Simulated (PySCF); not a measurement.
Calculation: PBE-D3(BJ)/def2-TZVP // B3LYP-D3(BJ)/def2-SVP run with PySCF 2.14.0. All species are isolated molecules in the gas phase. 

Reference species (SMILES): `N` (neutral, multiplicity 1).

```yaml
HOMO: -6.07 eV
HOMO–LUMO gap: 6.26 eV
dipole_moment: 1.75 D
```

Changed species: `c1ccncc1` (free base pyridine; the reference has free base NH3).

### Question
Give the shifts of the HOMO, HOMO–LUMO gap and dipole moment.

### Answer
the HOMO rises by 0.23 eV, to -5.84 eV; the HOMO–LUMO gap falls by 2.22 eV, to 4.04 eV; the dipole moment goes up by 0.41 D, to 2.16 D.
